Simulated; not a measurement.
We consider chalcopyrite AgGaSe₂, described by BLYP (plane waves, PAW).

Settings: plane-wave cutoff 520 eV, 8×8×8 k mesh, Fermi–Dirac smearing 0.01 eV, no spin polarisation, scalar-relativistic PAW data made under PBE.

The cell is scaled about its equilibrium volume:

Shape and atoms are relaxed at each volume.

| V (Å³/atom) | P (GPa) | c (Å) | a (Å) |
|---|---|---|---|
| 26.396 | 1.88 | 11.343 | 6.102 |
| 26.946 | 0.89 | 11.437 | 6.140 |
| 27.496 | 0.01 | 11.525 | 6.178 |
| 28.046 | -0.77 | 11.615 | 6.216 |
| 28.596 | -1.47 | 11.700 | 6.254 |

Note: the cell is over a tenth larger than the published one: the level's own overestimate first of all, though another phase or state, or a fault of the published cell, is possible; the bulk modulus comes from volumes at which shape and atoms were relaxed.
